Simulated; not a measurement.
# How the work function of the (110) face (one termination) of zinc-blende GaSb moves with the method

No measured value is used here.

```json
[
 {"level (code)": "PBE", "value (eV)": "4.30"},
 {"level (code)": "PBEsol", "value (eV)": "4.29"},
 {"level (code)": "r²SCAN", "value (eV)": "[?]"}
]
```

Task: What belongs in the gaps?

Result: 
- r²SCAN, value (eV): 4.35

Computed faces are unreconstructed. GaSb is a semiconductor, so these work functions are for undoped thin slabs and depend on where the calculation places the Fermi level in the gap; small differences between levels may come from that. Each level is taken at its own relaxed cell. The program's density-functional and Hartree–Fock values are scalar-relativistic unless marked +SOC, with PAW data made under PBE.
